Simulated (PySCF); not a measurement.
Compound: C4H9O (charge -1).
Bonds: C1–C2, C2–C3, C3–C4, C4–O5. Hydrogens: H6, H7, H8 on C1; H9, H10 on C2; H11, H12 on C3; H13, H14 on C4.

The geometry is computed with GFN2-xTB (gas phase).

List the bond lengths, angles and torsions at this level.

| bond | length (Å) | order |
| --- | --- | --- |
| C1–C2 | 1.528 | single |
| C2–C3 | 1.522 | single |
| C3–C4 | 1.583 | single |
| C4–O5 | 1.295 | single |
| C1–H6, C1–H7, C1–H8 | 1.090 | single |
| C2–H9, C2–H10 | 1.095 | single |
| C3–H11, C3–H12 | 1.094 | single |
| C4–H13, C4–H14 | 1.159 | single |

Bonds in one row agree within 0.01 Å and their mean is given. Orders are formal, as drawn. A selection of angles:
| angle | degrees |
| --- | --- |
| C2–C1–H6 | 110.4 |
| C2–C1–H7 | 111.4 |
| H6–C1–H7 | 108.3 |
| C1–C2–C3 | 112.9 |
| C1–C2–H9 | 109.3 |
| C3–C2–H9 | 109.0 |
| H9–C2–H10 | 107.2 |
| C2–C3–C4 | 113.4 |
| C2–C3–H11 | 110.2 |
| C4–C3–H11 | 107.7 |
| H11–C3–H12 | 107.6 |
| C3–C4–O5 | 115.4 |
| C3–C4–H13 | 103.9 |
| O5–C4–H13 | 114.7 |
| H13–C4–H14 | 102.7 |

Torsions: C1–C2–C3–C4 180° (antiperiplanar); C2–C3–C4–O5 180° (antiperiplanar).

Of the pairs four or more bonds apart, H10···H13 is among the closest relative to their van der Waals radii: 2.46 Å, 103 % of the sum of Bondi's values. The 5 heavy atoms lie in one plane (0.001 Å rms). The C–C distances run from 1.522 Å (C2–C3, drawn single) to 1.583 Å (C3–C4, drawn single), a spread of 0.061 Å.

Point group: Cs (every atom within 0.08 Å of its image). No GFN2-xTB frequencies stand behind this structure, so it isn't proved a minimum.

One conformer stands for the species.

The TDDFT PBE0/def2-SVPD run behind this (14 atoms in its input) took 23 s (wall time) on one thread (processor not recorded).
